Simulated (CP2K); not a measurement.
**C3H8O (SMILES CCOC) at PM6**

What is the vertical electron affinity of C3H8O at PM6? 

Program for the calculation: CP2K 2026.2.

2 further runs of the same task are left out: 2 set aside as unsound or not needed.

### Step 1. The system as given

The species is C3H8O (12 atoms), meant as a singlet with charge 0. SMILES: `CCOC`. The shape is that of a PBE0-D4/def2-TZVP optimisation. This is one conformer, not always the lowest.

Bond lengths: C1–C2 1.507 Å, C2–O3 1.405 Å, O3–C4 1.399 Å, C1–H5 1.092 Å, C1–H6 1.092 Å, C1–H7 1.092 Å, C2–H8 1.102 Å, C2–H9 1.102 Å, C4–H10 1.090 Å, C4–H11 1.100 Å, C4–H12 1.100 Å. Some angles: C1–C2–O3 108.9°, C2–O3–C4 112.4°, C1–C2–H8 110.6°, C1–C2–H9 110.6°, O3–C2–H8 109.9°, O3–C2–H9 109.9°, C2–C1–H5 110.6°, C2–C1–H6 110.6°, C2–C1–H7 110.4°, O3–C4–H10 107.7°.

### Step 2. A single-point energy at PM6

Contents of molecule.inp:

```
&GLOBAL
  PROJECT_NAME molecule
  RUN_TYPE ENERGY
  PRINT_LEVEL MEDIUM
&END
&FORCE_EVAL
  METHOD Quickstep
  &DFT
    CHARGE 0
    MULTIPLICITY 1
    &QS
      METHOD PM6
      EPS_DEFAULT 1.0E-10
      &SE
        &COULOMB
          CUTOFF [angstrom] 50
          RC_RANGE [angstrom] 0
        &END
        &EXCHANGE
          CUTOFF [angstrom] 50
          RC_RANGE [angstrom] 0
        &END
      &END
    &END
    &POISSON
      PERIODIC NONE
      POISSON_SOLVER ANALYTIC
    &END
    &SCF
      SCF_GUESS ATOMIC
      EPS_SCF 1.0E-07
      MAX_SCF 80
      &DIAGONALIZATION
        ALGORITHM STANDARD
      &END
      &MIXING
        METHOD DIRECT_P_MIXING
        ALPHA 0.4
      &END
    &END
    &PRINT
      &MOMENTS
        PERIODIC F
        REFERENCE COM
        MAX_MOMENT 1
      &END
      &MO ON
        ENERGIES T
        OCCUPATION_NUMBERS T
        NDIGITS 6
        &EACH
          QS_SCF 0
        &END
        ADD_LAST NUMERIC
      &END
      &HIRSHFELD OFF
      &END
    &END
  &END
  &SUBSYS
    &CELL
      ABC [angstrom] 20.9 18.3 19.3
      PERIODIC NONE
    &END
    &COORD
      C     -1.552400     0.504300     0.733800
      C     -0.424200    -0.307900     0.152000
      O      0.626400     0.556900    -0.197600
      C      1.717300    -0.124000    -0.747300
      H     -1.913800     1.234400     0.007100
      H     -1.218500     1.042600     1.623000
      H     -2.383900    -0.145800     1.014400
      H     -0.764400    -0.862800    -0.737000
      H     -0.068400    -1.054400     0.880100
      H      2.482200     0.614500    -0.988900
      H      2.138100    -0.852700    -0.039400
      H      1.438600    -0.660100    -1.666100
    &END
    &TOPOLOGY
      &CENTER_COORDINATES
      &END
    &END
  &END
&END
```

The run is started by

```
$ OMP_NUM_THREADS=1 cp2k.psmp molecule.inp > molecule.out
```

What it wrote:

```text
CP2K| version string:                                       CP2K version 2026.2
[...]
 GLOBAL| Method name                                                        CP2K
[...]
 GLOBAL| Run type                                                         ENERGY
[...]
                             - Atoms:                                         12
[...]
                             - Spherical basis functions:                     24
[...]
 Number of electrons:                                                         26
[...]
     1 P_Mix/Diag. 0.40E+00    0.0     0.70065472       -20.8934923112 -2.09E+01
[...]
    19 DIIS/Diag.  0.13E-06    0.0     0.00000009       -28.2137423840 -4.97E-14
  *** SCF run converged in    19 steps ***
  Core-core repulsion energy [eV]:                           1854.54188889865782
  Core Hamiltonian energy [eV]:                             -1242.70268110137386
  Two-electron integral energy [eV]:                        -2759.14836367843009
  Electronic energy [eV]:                                   -2622.27686294058867
  Total energy [eV]:                                         -767.73497404193108
  Atomic reference energy [eV]:                               765.59666907935980
  Heat of formation [kcal/mol]:                               -49.31048777542174
[...]
 SE_DIPOLE| Moment [Debye]          0.08642429       1.74491068       0.16898042
 SE_DIPOLE| Derivative [a.u.]       0.00000000       0.00000000       0.00000000
 ENERGY| Total FORCE_EVAL ( QS ) energy [hartree]            -28.213742384033637
[...]
```

Wall time 0.44 s (1 thread of Arm Neoverse N1, shared host); peak memory 0.13 GiB.

### Step 3. The doublet anion at the same level

Contents of run.inp:

```
&GLOBAL
  PROJECT run
  RUN_TYPE ENERGY
  PRINT_LEVEL MEDIUM
&END GLOBAL

&FORCE_EVAL
  METHOD Quickstep
  &DFT
    CHARGE -1
    MULTIPLICITY 2
    UNRESTRICTED_KOHN_SHAM T
    ! Quickstep
    &QS
      METHOD PM6
      EPS_DEFAULT 1.0E-10
      &SE
        &COULOMB
          CUTOFF [angstrom] 50
          RC_RANGE [angstrom] 0
        &END COULOMB
        &EXCHANGE
          CUTOFF [angstrom] 50
          RC_RANGE [angstrom] 0
        &END EXCHANGE
      &END SE
    &END QS
    ! isolated system
    &POISSON
      PERIODIC NONE
      POISSON_SOLVER ANALYTIC
    &END POISSON
    &SCF
      SCF_GUESS ATOMIC
      EPS_SCF 1.0E-07
      MAX_SCF 150
      ADDED_MOS 2
      &DIAGONALIZATION
        ALGORITHM STANDARD
      &END DIAGONALIZATION
      &MIXING
        METHOD DIRECT_P_MIXING
        ALPHA 0.4
      &END MIXING
    &END SCF
    ! extra output
    &PRINT
      &MOMENTS
        PERIODIC F
        REFERENCE COM
        MAX_MOMENT 1
      &END MOMENTS
      &MO ON
        ENERGIES T
        OCCUPATION_NUMBERS T
        NDIGITS 6
        &EACH
          QS_SCF 0
        &END EACH
        ADD_LAST NUMERIC
      &END MO
      &HIRSHFELD OFF
      &END HIRSHFELD
    &END PRINT
  &END DFT
  &SUBSYS
    ! vacuum box
    &CELL
      ABC 20.9 18.3 19.3
      PERIODIC NONE
    &END CELL
    &COORD
      C     -1.552400     0.504300     0.733800
      C     -0.424200    -0.307900     0.152000
      O      0.626400     0.556900    -0.197600
      C      1.717300    -0.124000    -0.747300
      H     -1.913800     1.234400     0.007100
      H     -1.218500     1.042600     1.623000
      H     -2.383900    -0.145800     1.014400
      H     -0.764400    -0.862800    -0.737000
      H     -0.068400    -1.054400     0.880100
      H      2.482200     0.614500    -0.988900
      H      2.138100    -0.852700    -0.039400
      H      1.438600    -0.660100    -1.666100
    &END COORD
    &TOPOLOGY
      &CENTER_COORDINATES
      &END CENTER_COORDINATES
    &END TOPOLOGY
  &END SUBSYS
&END FORCE_EVAL
```

The run is started by

```
$ OMP_NUM_THREADS=1 cp2k.psmp -i run.inp -o run.out
```

What it wrote:

```text
CP2K| version string:                                       CP2K version 2026.2
[...]
 GLOBAL| Method name                                                        CP2K
[...]
 GLOBAL| Run type                                                         ENERGY
[...]
                             - Atoms:                                         12
[...]
                             - Spherical basis functions:                     24
[...]
 Number of electrons:                                                         14
[...]
     1 P_Mix/Diag. 0.40E+00    0.0     0.35284983       -21.0614628781 -2.11E+01
[...]
    28 DIIS/Diag.  0.10E-06    0.0     0.00000006       -28.1445227050 -2.98E-13
  *** SCF run converged in    28 steps ***
  Core-core repulsion energy [eV]:                           1854.54188889865782
  Core Hamiltonian energy [eV]:                             -1268.34769491023462
  Two-electron integral energy [eV]:                        -2704.09120954838045
  Electronic energy [eV]:                                   -2620.39329968442462
  Total energy [eV]:                                         -765.85141078576692
  Atomic reference energy [eV]:                               765.59666907935980
  Heat of formation [kcal/mol]:                                -5.87448377081518
[...]
 SE_DIPOLE| Moment [Debye]          2.01205473       1.10979968      -0.73486921
 SE_DIPOLE| Derivative [a.u.]       0.00000000       0.00000000       0.00000000
 ENERGY| Total FORCE_EVAL ( QS ) energy [hartree]            -28.144522705016456
[...]
```

It took 0.52 s on 1 thread of Arm Neoverse N1, shared host; peak memory 0.14 GiB.

### Step 4. Results

At PM6:

```
                                         quantity           value
                      singlet C3H8O: total energy    -28.21374 Eh
                     singlet C3H8O: dipole moment          1.76 D
                       singlet C3H8O: HOMO energy        -9.65 eV
                 singlet C3H8O: heat of formation  -49.3 kcal/mol
                      doublet anion: total energy    -28.14452 Eh
doublet anion: HOMO energy (highest over α and β)         1.33 eV
 doublet anion: LUMO energy (lowest over α and β)        10.45 eV
                 doublet anion: heat of formation   -5.9 kcal/mol
vertical electron affinity (to the doublet anion)       -1.884 eV
```

**Reading.** The anion lies 1.88 eV (182 kJ/mol) above the neutral: the electron isn't bound at this level. The HOMO (doublet anion) lies at positive energy, 1.33 eV: the electron is unbound at this level or held by a compact basis; values depend on the basis.
